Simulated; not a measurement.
The input:
Input:
```yaml
crystal:
  periodic: [false, false, false]
  atoms:
    - {symbol: Cl, position_ang: [0.00000000, 0.00000000, 0.00000000]}
basis:
  gaussian:
    orbitals: def2-TZVP
hamiltonian:
  xc: hf
total_charge: 1
```

With no spin set, this run treats Cl⁺ as a closed-shell singlet (8 electrons up, 8 down), an excited state: the ion's ground state is a triplet.

**Question.** What does this run give for the total energy, number of basis functions?

**Answer.** 
- total energy = -458.9421 Eh
- number of basis functions = 37
